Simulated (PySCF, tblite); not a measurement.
# C₄H₈O: deprotonation, part 3 of 3

tblite 0.8.0 and PySCF 2.14.0. Atoms count from 0. Earlier steps stand in the parts before.

### 21 Relaxing the molecule with GFN2-xTB

This step treats C4H7O−, `O[CH-]C1CC1`.

What the job is given:

```
{"job": {"kind": "relax", "xc": "GFN2-xTB", "basis": "xTB"}, "charge": -1, "multiplicity": 1}
O      2.064100    -0.850600    -0.662200
C      1.299200     0.245600    -0.164600
C     -0.130000     0.168300    -0.502000
C     -1.087800    -0.646200     0.302400
C     -1.176600     0.832500     0.375200
H      1.592400    -1.661900    -0.411700
H      1.772100     1.152600    -0.567900
H     -0.325900     0.198400    -1.579500
H     -0.671000    -1.173500     1.204900
H     -1.884400    -1.221000    -0.182300
H     -0.836000     1.339200     1.263800
H     -2.032100     1.315900    -0.121600
```

What it wrote:

```text
step      E/eV     max force
  0    -441.92812    4.296
  1    -442.26169    2.024
  2    -442.35158    0.743
  3    -442.37042    0.448
  4    -442.37830    0.294
  5    -442.38260    0.147
  6    -442.38389    0.140
  7    -442.38531    0.156
  8    -442.38654    0.130
  9    -442.38804    0.142
 10    -442.38967    0.140
 11    -442.39103    0.117
 12    -442.39186    0.071
 13    -442.39242    0.065
 14    -442.39300    0.069
 15    -442.39367    0.085
 16    -442.39422    0.065
 17    -442.39462    0.059
 18    -442.39505    0.062
 19    -442.39572    0.105
 20    -442.39669    0.121
 21    -442.39756    0.106
 22    -442.39798    0.085
 23    -442.39825    0.045
 24    -442.39843    0.041
 25    -442.39876    0.038
 26    -442.39903    0.043
 27    -442.39929    0.036
 28    -442.39948    0.036
 29    -442.39971    0.037
 30    -442.40002    0.045
 31    -442.40046    0.051
 32    -442.40098    0.055
 33    -442.40148    0.068
 34    -442.40192    0.057
 35    -442.40233    0.052
 36    -442.40272    0.051
 37    -442.40306    0.043
 38    -442.40331    0.079
 39    -442.40355    0.045
 40    -442.40377    0.041
 41    -442.40394    0.034
 42    -442.40405    0.022
 43    -442.40411    0.020
 44    -442.40415    0.020
 45    -442.40419    0.016
 46    -442.40424    0.016
 47    -442.40430    0.026
 48    -442.40439    0.030
 49    -442.40449    0.035
 50    -442.40463    0.035
 51    -442.40480    0.031
 52    -442.40501    0.052
 53    -442.40530    0.064
 54    -442.40567    0.053
 55    -442.40605    0.044
 56    -442.40636    0.046
 57    -442.40659    0.044
 58    -442.40685    0.049
 59    -442.40714    0.037
 60    -442.40732    0.023
 61    -442.40737    0.023
 62    -442.40738    0.020
 63    -442.40740    0.009
```

Relaxation path: (not every step is listed)

```tsv
step	energy from step 0 (eV)	largest force (eV/Å)
0	0.0000	4.2961
1	-0.3336	2.0240
2	-0.4235	0.7429
3	-0.4423	0.4477
4	-0.4502	0.2937
5	-0.4545	0.1473
6	-0.4558	0.1396
7	-0.4572	0.1564
8	-0.4584	0.1303
13	-0.4643	0.0650
18	-0.4669	0.0615
23	-0.4701	0.0453
28	-0.4714	0.0359
33	-0.4734	0.0679
38	-0.4752	0.0787
43	-0.4760	0.0202
48	-0.4763	0.0302
53	-0.4772	0.0636
58	-0.4787	0.0494
59	-0.4790	0.0375
60	-0.4792	0.0226
61	-0.4793	0.0230
62	-0.4793	0.0203
63	-0.4793	0.0088
```

Distances of close pairs at the start and the end, largest changes first:

```tsv
bond	before (Å)	after (Å)	change (Å)
O0–C1	1.426	1.533	+0.107
C1–C2	1.471	1.524	+0.053
C3–H8	1.125	1.082	-0.043
C1–H6	1.100	1.128	+0.029
C2–C4	1.519	1.500	-0.019
C3–C4	1.483	1.502	+0.019
C2–C3	1.493	1.510	+0.018
C4–H11	1.101	1.087	-0.014
```

The next job starts from the end point, and lists it.

### 22 Infrared spectrum with GFN2-xTB

What the job is given:

```
{"job": {"kind": "ir", "xc": "GFN2-xTB", "basis": "xTB"}, "charge": -1, "multiplicity": 1}
O      2.073038    -0.773109    -0.968848
C      1.319072     0.132863     0.011458
C     -0.130947     0.100027    -0.456241
C     -1.155611    -0.635756     0.373888
C     -1.171167     0.864463     0.306785
H      1.909892    -1.653220    -0.617688
H      1.704121     1.143599    -0.309707
H     -0.330811     0.025164    -1.541377
H     -0.832784    -1.084171     1.304408
H     -1.964949    -1.175529    -0.111372
H     -0.847994     1.406525     1.185762
H     -1.987698     1.348478    -0.222576
```

What it wrote:

```text
mode    cm-1     km/mol
  1      56.1      6.04
  2     204.1     48.02
  3     251.1     47.60
  4     354.1     21.89
  5     425.3      8.26
  6     795.0      1.47
  7     808.8      6.66
  8     829.8      5.12
  9     855.7     85.48
 10     884.6     56.81
 11     983.0      6.75
 12    1020.3      7.98
 13    1036.3      0.75
 14    1061.9      0.99
 15    1083.3      0.29
 16    1119.5     10.40
 17    1162.4     10.25
 18    1172.8      2.91
 19    1246.0     17.90
 20    1310.4     71.22
 21    1341.9     52.00
 22    1441.9     14.01
 23    1482.1      3.90
 24    2531.5    561.67
 25    2696.7    278.66
 26    2969.2     81.78
 27    2986.9    205.39
 28    3041.7     68.76
 29    3054.7    124.94
 30    3580.8     23.30
ZPE 249.947  H(298)-E 268.051  G(298)-E 174.336 kJ/mol  S 314.32 J/(mol K)
```

Which atoms move in the most intense modes:

```tsv
cm⁻¹	km/mol	atoms
856	85.5	C1 46 %, O0 31 %
1310	71.2	H6 65 %, H5 19 %
2532	561.7	H6 92 %
2697	278.7	H7 92 %
2969	81.8	H9 56 %, H11 36 %
2987	205.4	H11 56 %, H9 36 %
3042	68.8	H8 67 %, H10 25 %
3055	124.9	H10 67 %, H8 25 %
```

### 23 Optimising the geometry at PBE0-D3(BJ)/ma-def2-SVP

This step treats C4H7O−, `O[CH-]C1CC1`.

Settings changed since step 22:

```diff
@@ -1,2 +1,2 @@
-{"job": {"kind": "ir", "xc": "GFN2-xTB", "basis": "xTB"}, "charge": -1, "multiplicity": 1}
+{"job": {"xc": "PBE0", "basis": "ma-def2-SVP", "d3": "d3bj", "grid": 1, "kind": "geom"}, "charge": -1, "multiplicity": 1}
 O      2.073038    -0.773109    -0.968848
```

What it wrote:

```text
step   0  E = -231.33267108  max force = 0.024786
step   1  E = -231.33654551  max force = 0.007914
step   2  E = -231.33720925  max force = 0.003659
step   3  E = -231.33784220  max force = 0.002656
step   4  E = -231.33803773  max force = 0.003923
step   5  E = -231.33812518  max force = 0.001845
step   6  E = -231.33815275  max force = 0.000556
step   7  E = -231.33815621  max force = 0.000403
optimisation converged
```

Wall time 34 s (1 thread of Arm Neoverse V1, shared host).

Along the way:

```tsv
step	energy from step 0 (eV)	largest force component (eV/Å)
0	0.0000	1.2745
1	-0.1054	0.4070
2	-0.1235	0.1882
3	-0.1407	0.1366
4	-0.1460	0.2017
5	-0.1484	0.0949
6	-0.1492	0.0286
7	-0.1493	0.0207
```

Close pairs (by a distance rule), those that changed most:

```tsv
bond	before (Å)	after (Å)	change (Å)
O0–C1	1.533	1.472	-0.061
C1–C2	1.524	1.493	-0.031
C1–H6	1.128	1.114	-0.015
C3–H8	1.082	1.096	+0.013
C4–H10	1.082	1.095	+0.013
C2–H7	1.106	1.117	+0.011
C3–H9	1.087	1.098	+0.011
C4–H11	1.087	1.097	+0.010
```

The end geometry stands in the next job.

```tsv
at the end point	value
point group (found at 0.08 Å tolerance)	C1
rotational constants (GHz, main isotopes)	13.439, 3.170, 2.852
```

### 24 Harmonic vibrations (C4H7O−, O[CH-]C1CC1, multiplicity 1): PBE0-D3(BJ)/ma-def2-SVP

What the job is given:

```
{"job": {"xc": "PBE0", "basis": "ma-def2-SVP", "d3": "d3bj", "grid": 2, "kind": "hessian"}, "charge": -1, "multiplicity": 1}
O      1.962353    -0.951542    -0.824894
C      1.257199     0.131047    -0.119340
C     -0.180352     0.107324    -0.521353
C     -1.201844    -0.627103     0.315504
C     -1.165797     0.879314     0.310259
H      2.248120    -1.530974    -0.122021
H      1.698628     1.074387    -0.513279
H     -0.444951     0.085200    -1.606051
H     -0.811181    -1.132710     1.205524
H     -2.043781    -1.124223    -0.183849
H     -0.752078     1.371075     1.196831
H     -1.982977     1.416899    -0.185776
```

What it wrote:

```text
coarse grid: 9776 points
cycle   1  E = -231.1536557978  dE =  5.570e-01  |g| = 7.154e-01  |ddm| = 3.887e+00
cycle   2  E = -230.1886185949  dE =  9.650e-01  |g| = 1.704e+00  |ddm| = 1.157e+03
cycle   3  E = -231.2596136223  dE = -1.071e+00  |g| = 3.493e-01  |ddm| = 1.156e+03
cycle   4  E = -231.2953345171  dE = -3.572e-02  |g| = 8.630e-02  |ddm| = 5.720e+00
cycle   5  E = -231.2976498245  dE = -2.315e-03  |g| = 3.184e-02  |ddm| = 2.756e+00
cycle   6  E = -231.2978514208  dE = -2.016e-04  |g| = 1.660e-02  |ddm| = 1.341e+00
cycle   7  E = -231.2979189369  dE = -6.752e-05  |g| = 3.190e-03  |ddm| = 1.622e-01
cycle   8  E = -231.2979216925  dE = -2.756e-06  |g| = 8.514e-04  |ddm| = 7.463e-02
final grid: 93648 points
cycle   9  E = -231.3381463167  dE = -2.306e-05  |g| = 8.734e-03  |ddm| = 4.592e-01
cycle  10  E = -231.3381222240  dE =  2.409e-05  |g| = 1.380e-02  |ddm| = 4.559e-01
cycle  11  E = -231.3381639944  dE = -4.177e-05  |g| = 9.189e-04  |ddm| = 2.194e-01
cycle  12  E = -231.3381641959  dE = -2.015e-07  |g| = 2.252e-04  |ddm| = 1.898e-02
cycle  13  E = -231.3381642081  dE = -1.221e-08  |g| = 6.190e-05  |ddm| = 2.726e-03
cycle  14  E = -231.3381642092  dE = -1.030e-09  |g| = 3.224e-05  |ddm| = 6.287e-03
cycle  15  E = -231.3381642095  dE = -2.927e-10  |g| = 7.212e-06  |ddm| = 4.645e-04
cycle  16  E = -231.3381642095  dE = -2.143e-11  |g| = 2.563e-06  |ddm| = 8.242e-04
converged SCF energy = -231.3381642095

mode    cm-1
  1     125.3
  2     240.8
  3     275.8
  4     399.0
  5     471.1
  6     761.8
  7     788.4
  8     805.0
  9     836.6
 10     918.9
 11     965.6
 12    1004.4
 13    1017.2
 14    1035.9
 15    1080.6
 16    1109.9
 17    1168.3
 18    1183.3
 19    1219.0
 20    1324.1
 21    1348.1
 22    1396.0
 23    1467.5
 24    2880.7
 25    2936.2
 26    3094.3
 27    3111.1
 28    3201.0
 29    3210.8
 30    3979.0
ZPE 259.327  H(298)-E 276.708  G(298)-E 184.696 kJ/mol  S 308.61 J/(mol K)
```

It took 3.4 min on 1 thread of Arm Neoverse V1, shared host; peak memory 1.8 GiB.

Zero-point energy 259.33 kJ/mol (xTB gave 249.95).

### 25 Single point (C₄H₇O−, O[CH-]C1CC1, multiplicity 1): wB97X-D3(BJ)/ma-def2-TZVP

Geometry: PBE0-D3(BJ)/ma-def2-SVP.

Settings changed since step 24:

```diff
@@ -1,2 +1,2 @@
-{"job": {"xc": "PBE0", "basis": "ma-def2-SVP", "d3": "d3bj", "grid": 2, "kind": "hessian"}, "charge": -1, "multiplicity": 1}
+{"job": {"kind": "sp", "xc": "wB97X", "basis": "ma-def2-TZVP", "d3": "d3bj", "grid": 2}, "charge": -1, "multiplicity": 1}
 O      1.962353    -0.951542    -0.824894
```

What it wrote:

```text
coarse grid: 9776 points
cycle   1  E = -231.8361304415  dE =  7.494e-01  |g| = 6.916e-01  |ddm| = 2.532e+00
cycle   2  E = -231.8342871105  dE =  1.843e-03  |g| = 8.130e-01  |ddm| = 3.922e+01
cycle   3  E = -231.9572810295  dE = -1.230e-01  |g| = 5.522e-02  |ddm| = 3.138e+01
cycle   4  E = -231.9581750442  dE = -8.940e-04  |g| = 3.092e-02  |ddm| = 1.765e+00
cycle   5  E = -231.9584837060  dE = -3.087e-04  |g| = 1.133e-02  |ddm| = 1.655e-01
cycle   6  E = -231.9585617445  dE = -7.804e-05  |g| = 3.457e-03  |ddm| = 2.152e-01
cycle   7  E = -231.9585818733  dE = -2.013e-05  |g| = 2.296e-03  |ddm| = 3.156e-01
cycle   8  E = -231.9585891656  dE = -7.292e-06  |g| = 7.519e-04  |ddm| = 3.159e-01
final grid: 93648 points
cycle   9  E = -231.9486773736  dE = -4.531e-05  |g| = 4.597e-03  |ddm| = 2.732e-01
cycle  10  E = -231.9486775267  dE = -1.532e-07  |g| = 4.892e-03  |ddm| = 6.639e-02
cycle  11  E = -231.9486816277  dE = -4.101e-06  |g| = 4.110e-04  |ddm| = 4.669e-02
cycle  12  E = -231.9486817208  dE = -9.303e-08  |g| = 2.172e-04  |ddm| = 4.693e-02
cycle  13  E = -231.9486817474  dE = -2.667e-08  |g| = 6.843e-05  |ddm| = 1.611e-02
cycle  14  E = -231.9486817599  dE = -1.250e-08  |g| = 3.620e-05  |ddm| = 2.231e-02
cycle  15  E = -231.9486817626  dE = -2.715e-09  |g| = 1.630e-05  |ddm| = 9.434e-03
converged SCF energy = -231.9486817626
```

Run time: 11 s. Hardware: 1 thread of Arm Neoverse V1, shared host; peak memory 0.68 GiB.

### 26 Single point (C4H7O radical): wB97X-D3(BJ)/ma-def2-TZVP

Geometry: PBE0-D3(BJ)/ma-def2-SVP, that of another charge or spin state.

Settings changed since step 25:

```diff
@@ -1,2 +1,2 @@
-{"job": {"kind": "sp", "xc": "wB97X", "basis": "ma-def2-TZVP", "d3": "d3bj", "grid": 2}, "charge": -1, "multiplicity": 1}
+{"job": {"kind": "sp", "xc": "wB97X", "basis": "ma-def2-TZVP", "d3": "d3bj", "grid": 2}, "charge": 0, "multiplicity": 2}
 O      1.962353    -0.951542    -0.824894
```

What it wrote:

```text
final grid: 93648 points
cycle   1  E = -231.8958723689  dE = -3.760e-02  |g| = 2.505e-01  |ddm| = 3.583e+00
cycle   2  E = -231.9092622794  dE = -1.339e-02  |g| = 1.879e-01  |ddm| = 4.246e-01
cycle   3  E = -231.9261660908  dE = -1.690e-02  |g| = 2.381e-02  |ddm| = 1.830e-01
cycle   4  E = -231.9264515931  dE = -2.855e-04  |g| = 9.515e-03  |ddm| = 3.449e-02
cycle   5  E = -231.9265629056  dE = -1.113e-04  |g| = 3.383e-03  |ddm| = 3.741e-02
cycle   6  E = -231.9265784670  dE = -1.556e-05  |g| = 1.378e-03  |ddm| = 1.114e-02
cycle   7  E = -231.9265815499  dE = -3.083e-06  |g| = 4.120e-04  |ddm| = 5.980e-03
cycle   8  E = -231.9265818643  dE = -3.144e-07  |g| = 1.378e-04  |ddm| = 2.169e-03
cycle   9  E = -231.9265819110  dE = -4.674e-08  |g| = 5.595e-05  |ddm| = 5.940e-04
cycle  10  E = -231.9265819166  dE = -5.544e-09  |g| = 3.223e-05  |ddm| = 1.680e-04
converged SCF energy = -231.9265819166
```

It took 18 s on 1 thread of Arm Neoverse V1, shared host; peak memory 0.81 GiB.

### 27 Single point (C4H7O−, O[CH-]C1CC1, multiplicity 1): wB97X-D3(BJ)/ma-def2-TZVP in acetone

Geometry: PBE0-D3(BJ)/ma-def2-SVP.

Settings changed since step 26:

```diff
@@ -1,2 +1,2 @@
-{"job": {"kind": "sp", "xc": "wB97X", "basis": "ma-def2-TZVP", "d3": "d3bj", "grid": 2}, "charge": 0, "multiplicity": 2}
+{"job": {"kind": "sp", "xc": "wB97X", "basis": "ma-def2-TZVP", "d3": "d3bj", "grid": 2, "solvent": "acetone"}, "charge": -1, "multiplicity": 1}
 O      1.962353    -0.951542    -0.824894
```

What it wrote:

```text
final grid: 93648 points
cycle   1  E = -232.0450976471  dE = -4.372e-03  |g| = 4.463e-02  |ddm| = 6.457e+00
cycle   2  E = -232.0456958760  dE = -5.982e-04  |g| = 3.503e-02  |ddm| = 1.424e+00
cycle   3  E = -232.0460237207  dE = -3.278e-04  |g| = 6.552e-03  |ddm| = 3.643e-01
cycle   4  E = -232.0460716049  dE = -4.788e-05  |g| = 2.683e-03  |ddm| = 6.954e-01
cycle   5  E = -232.0460745640  dE = -2.959e-06  |g| = 9.696e-04  |ddm| = 1.250e-01
cycle   6  E = -232.0460750888  dE = -5.248e-07  |g| = 3.425e-04  |ddm| = 3.961e-02
cycle   7  E = -232.0460752103  dE = -1.214e-07  |g| = 1.526e-04  |ddm| = 1.246e-02
cycle   8  E = -232.0460752344  dE = -2.409e-08  |g| = 4.225e-05  |ddm| = 2.516e-03
cycle   9  E = -232.0460752381  dE = -3.747e-09  |g| = 1.419e-05  |ddm| = 1.989e-03
converged SCF energy = -232.0460752381
```

Run time: 11 s. Hardware: 1 thread of Arm Neoverse V1, shared host; peak memory 0.81 GiB.

### 28 Deprotonation: wB97X-D3(BJ)/ma-def2-TZVP

This step combines the energies above: geometries from PBE0-D3(BJ)/ma-def2-SVP, zero-point and thermal terms from PBE0-D3(BJ)/ma-def2-SVP.

What the job is given:

```
{"job": {"kind": "ac", "geom": {"xc": "PBE0", "basis": "ma-def2-SVP", "d3": "d3bj", "grid": 1}, "hess": 1, "level": {"xc": "wB97X", "basis": "ma-def2-TZVP", "d3": "d3bj", "solvents": ["acetone"]}}, "charge": 0, "multiplicity": 1}
O      2.047820    -0.844436    -0.656918
C      1.309963     0.236922    -0.141611
C     -0.147416     0.175915    -0.505192
C     -1.085259    -0.660786     0.323037
C     -1.173365     0.836306     0.363842
H      1.603409    -1.660217    -0.402937
H      1.406797     0.300727     0.961847
H      1.771714     1.146748    -0.556908
H     -0.337375     0.189425    -1.584531
H     -0.680003    -1.166621     1.206123
H     -1.875017    -1.218333    -0.187568
H     -0.829043     1.343210     1.270682
H     -2.023662     1.322573    -0.121473
```

Output (the driver's rows laid out field by field):

```text
deprotonation site by site, wB97X-D3(BJ)/ma-def2-TZVP // PBE0-D3(BJ)/ma-def2-SVP

row 1
  formula                 C4H7O
  charge                  -1
  multiplicity            1
  smiles                  [O-]CC1CC1
  kept                    yes
  pieces                  1
  point_group             C1
  atom                    0
  element                 O
  electronic              1623.42
  enthalpy                1586.21
  free_energy             1555.37
  solution                acetone 1298.81
  share_gas               1.0
  share_solution          acetone 1.0

row 2
  formula                 C4H7O
  charge                  -1
  multiplicity            1
  smiles                  OC[C-]1CC1
  kept                    yes
  pieces                  1
  point_group             C1
  atom                    2
  element                 C
  electronic              1721.69
  enthalpy                1684.89
  free_energy             1652.8
  solution                acetone 1439.41
  vertical_detachment_ev  1.256
  share_gas               8.531e-18
  share_solution          acetone 2.333e-25

row 3
  formula                 C4H7O
  charge                  -1
  multiplicity            1
  smiles                  O[CH-]C1CC1
  kept                    yes
  pieces                  1
  point_group             C1
  atom                    1
  element                 C
  electronic              1761.21
  enthalpy                1724.37
  free_energy             1691.45
  solution                acetone 1456.21
  vertical_detachment_ev  0.601
  share_gas               1.445e-24
  share_solution          acetone 2.659e-28
```

Run time: 18 min. Hardware: 1 thread of Arm Neoverse V1, shared host; peak memory 0.81 GiB.

Energy needed to remove a proton (kJ/mol, gas phase, 298 K for the thermal columns):

```tsv
site	product	electronic	enthalpy	free energy
O0	[O-]CC1CC1	1623.4	1586.2	1555.4
C2	OC[C-]1CC1	1721.7	1684.9	1652.8
C1	O[CH-]C1CC1	1761.2	1724.4	1691.5
```

Free energies in a continuum (kJ/mol, same sign; the bare proton is left unsolvated, so these are no solution acidities or basicities): acetone: O0 1298.8, C2 1439.4, C1 1456.2.

### 29 What came out

This closing draws on all 3 parts.

```
                                           quantity                  value
          strongest single infrared mode (GFN2-xTB)    328 cm⁻¹, 86 km/mol
                       zero-point energy (GFN2-xTB)          70.4 kcal/mol
                                        point group                     C1
               rotational constants (main isotopes)  12.62, 3.23, 2.89 GHz
              surface potential, least and greatest     -1.63 V and 1.91 V
ΔH of deprotonation, O0 (wB97X-D3(BJ)/ma-def2-TZVP)          1586.2 kJ/mol
ΔH of deprotonation, C2 (wB97X-D3(BJ)/ma-def2-TZVP)          1684.9 kJ/mol
ΔH of deprotonation, C1 (wB97X-D3(BJ)/ma-def2-TZVP)          1724.4 kJ/mol
```

What this shows: All 33 modes are real, so the xTB geometry is a minimum. The strongest single mode, at 328 cm⁻¹, is spread over many atoms; the largest shares are those of H5, C2. Unscaled tight-binding wavenumbers are off by several per cent, some by more. Its intensities can rank the bands wrongly. Relaxing lowered the energy by 0.025 eV in 2 steps; the close pair that moved most is C3–H9, from 1.080 to 1.095 Å (PBE0/ma-def2-SVP). At wB97X-D3(BJ)/ma-def2-TZVP the ΔH of deprotonation runs from 1586.2 kJ/mol (O0) to 1724.4 kJ/mol (C1).
